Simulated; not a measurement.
in.yaml

```yaml
crystal:
  periodic: [false, false, false]
  atoms:
    - {symbol: Ge, position_ang: [0.000000, 0.000000, 0.000000]}
    - {symbol: B, position_ang: [0.000000, 0.000000, 3.199000]}
basis:
  gaussian: {orbitals: "6-31G*"}
magnetization: {spin_polarized: false, initial_magnetization: 1}
correlation: {method: sc_nevpt2, electrons: outside_noble_gas, active_space: {window: {electrons: 1, orbitals: 10}}}
output: {forces: true}
```

```sh
$ dft run in.yaml --threads 1 --pin off --events-out ev --progress --plain --max-ram 2393MiB
```

The program prints:

```
449 factors; integrals over basis functions are off by at most 4.2e-4 eV
mean field evaluation 1: about -57129.8432 eV, gradient 9.8e0 eV
mean field evaluation 2: about -57129.8465 eV, gradient 9.8e0 eV
mean field evaluation 4: about -57130.7885 eV, gradient 2.4e0 eV
mean field evaluation 8: about -57130.9550 eV, gradient 5.1e-1 eV
mean field evaluation 16: about -57130.9577 eV, gradient 1.3e-6 eV
mean field evaluation 32: about -57129.0604 eV, gradient 5.5e0 eV
mean field evaluation 64: about -57130.3146 eV, gradient 4.4e-1 eV
mean field evaluation 96: about -57126.0111 eV, gradient 1.0e1 eV
mean field evaluation 128: about -57130.0768 eV, gradient 4.2e-1 eV
mean field evaluation 160: about -57130.4308 eV, gradient 5.4e-1 eV
mean field evaluation 192: about -57129.5703 eV, gradient 6.0e0 eV
mean field evaluation 224: about -57130.5345 eV, gradient 1.2e0 eV
mean field -57130.95773655 eV, -2099.5239720643 hartree, gradient 1.3e-6 eV, S^2 0.750000; 14 other end points of the search recorded, 0 dependent functions left out
reference -57130.95773655 eV, -2099.5239720643 hartree; 19, 18 occupied and 31, 32 virtual orbitals, 449 factors
state -57130.95773655 eV, -2099.5239720643 hartree
state -57130.95773655 eV, -2099.5239720643 hartree; corrected -57133.64348121 eV, -2099.6226713600 hartree
state -57130.59258527 eV, -2099.5105530022 hartree
state -57130.59258527 eV, -2099.5105530022 hartree; corrected -57132.92639980 eV, -2099.5963191041 hartree
state -57130.95773655 eV, -2099.5239720643 hartree; corrected -57133.64348121 eV, -2099.6226713600 hartree
WARN: 9 active orbitals are nearly empty or full. The corrections depend on them more than the energy does, and are more stable in an active space without them
the calculation of the forces begins
Error: an active orbital is full or empty, and SC-NEVPT2 has no forces then: leave it out of the active space
```

The run gave no result to rely on (stopped by an error).

Ran on 1 thread of Arm Neoverse V2, shared host: 20 s wall, 0.11 GiB peak host memory.
